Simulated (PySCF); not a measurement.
Order these species by their calculated properties.

Species are written as SMILES; each is one conformer at its optimised geometry, gas phase, non-relativistic unless stated. Electronic properties by PySCF.

Dipoles, sizes and rotational constants follow the conformer. The torsions of the flexible species, by atom-mapped SMILES:
- `[CH2:1]=[C:2]([CH2:3][CH3:4])[C:5]([NH2:6])=[O:7]`: C1–C2–C3–C4 96°, C1–C2–C5–N6 40°, H–N6–C5–C2 3°, H–N6–C5–C2 180°
- `[CH2:1]=[CH:2][C:3](=[O:4])[N:5]([CH3:6])[CH3:7]`: C1–C2–C3–O4 28°, C2–C3–N5–C6 4°
- `[CH3:1][N:2]([CH3:3])/[CH:4]=[CH:5]/[CH:6]=[O:7]`: C1–N2–C4–C5 -2°, C4–C5–C6–O7 0°
- `[CH3:1][C:2](=[O:3])[c:4]1[cH:5][c:6]([Cl:7])[n:8][n:9][n:10]1`: C1–C2–C4–C5 180°
- `[CH3:1][O:2][Si@@H:3]([CH3:4])[SH:5]`: C1–O2–Si3–C4 60°, H–S5–Si3–O2 18°
- `[CH3:1][O:2][CH2:3][CH2:4][CH2:5][C:6]#[N:7]`: C1–O2–C3–C4 178°, O2–C3–C4–C5 -63°, C3–C4–C5–C6 -66°
- `[CH3:1][C:2](=[O:3])[N:4]1[CH2:5][C@@H:6]1[CH3:7]`: C1–C2–N4–C5 -145°
- `[CH3:1][C:2](=[O:3])[NH:4][CH:5]1[CH2:6][CH2:7]1`: C1–C2–N4–C5 180°, C2–N4–C5–C6 -145°

(1) Rank by HOMO energy, highest first (PBE0/def2-SVPD at GFN2-xTB geometries).
A. `CN(C)/C=C/C=O`
B. `C(CCOC)C#N`
C. `C=CC(=O)N(C)C`
D. `O([Si@@H](C)S)C`
E. `C=C(CC)C(N)=O`
F. `CC(=O)c1cc(Cl)nnn1`

(2) By how much do the two ends of that ranking differ?

(3) Rank by lowest singlet excitation, lowest first (TDDFT PBE0/def2-SVPD at GFN2-xTB geometries).
A. `CN(C)/C=C/C=O`
B. `C=C(CC)C(N)=O`
C. `C=CC(=O)N(C)C`
D. `CC(=O)N1C[C@@H]1C`
E. `COCCCC#N`
F. `Cc1cc(F)c(Cl)nn1`

(4) Rank by HOMO–LUMO gap, highest first (PBE0/def2-SVPD at GFN2-xTB geometries).
A. `S[Si@H](C)OC`
B. `CN(C)/C=C/C=O`
C. `COCCCC#N`
D. `C=CC(=O)N(C)C`
E. `CC(=O)N1C[C@@H]1C`
F. `C=C(CC)C(N)=O`
G. `CC(=O)C1=NN=NC(Cl)=C1`

(5) Rank by smallest rotational constant, lowest first (GFN2-xTB).
A. `COCCCC#N` (C5H9NO)
B. `CC(=O)c1cc(Cl)nnn1` (C5H4ClN3O)
C. `O=C(N)C(=C)CC` (C5H9NO)
D. `C=CC(=O)N(C)C` (C5H9NO)
E. `O=C(NC1CC1)C` (C5H9NO)
F. `C=CC` (C3H6)
G. `CN(C)/C=C/C=O` (C5H9NO)
H. `c1(cc(c(Cl)nn1)F)C` (C5H4ClFN2)

(6) Give the two extremes of that set in cm⁻¹.

(7) Rank by static isotropic polarisability, lowest first (PBE0/def2-SVPD at GFN2-xTB geometries).
A. `C=C(CC)C(N)=O`
B. `Cc1cc(F)c(Cl)nn1`
C. `CC(=O)N1C[C@@H]1C`
D. `CN(C)/C=C/C=O`
E. `COCCCC#N`
F. `CC(=O)c1cc(Cl)nnn1`

(8) Rank by dipole moment, highest first (PBE0/def2-SVPD at GFN2-xTB geometries).
A. `CN(C)/C=C/C=O`
B. `N(C)(C)C(C=C)=O`
C. `C=C(CC)C(N)=O`
D. `CC(=O)N1C[C@@H]1C`
E. `CC(=O)c1cc(Cl)nnn1`
F. `CO[Si@@H](C)S`

Answers

(1) A (-6.18 eV), C (-6.98 eV), D (-7.16 eV), E (-7.42 eV), F (-7.66 eV), B (-7.80 eV).

(2) By 1.62 eV, between `CN(C)/C=C/C=O` and `COCCCC#N`.

(3) F (3.63 eV), A (3.90 eV), C (4.61 eV), B (4.85 eV), D (5.38 eV), E (7.08 eV).

(4) C (8.24 eV), A (7.50 eV), E (7.39 eV), F (6.55 eV), D (6.02 eV), B (5.28 eV), G (4.48 eV).

(5) B (0.556 GHz), H (0.747 GHz), G (1.130 GHz), A (1.276 GHz), E (1.339 GHz), D (1.471 GHz), C (1.565 GHz), F (8.283 GHz).

(6) `CC(=O)c1cc(Cl)nnn1`: 0.0186 cm⁻¹; `C=CC` (propene): 0.2763 cm⁻¹.

(7) E (68.5 au), C (70.7 au), A (72.4 au), D (81.8 au), B (86.6 au), F (94.8 au).

(8) A (6.03 D), D (4.18 D), B (3.77 D), C (3.49 D), F (2.64 D), E (1.70 D).

Cost: 10 timed runs behind this (inputs of 9 to 16 atoms) needed 7.9 s to 1.7 min of wall time each (median 38 s), on one thread of various Arm Neoverse and Intel Xeon processors (where recorded). Some hosts were shared with other jobs, which can slow a run.
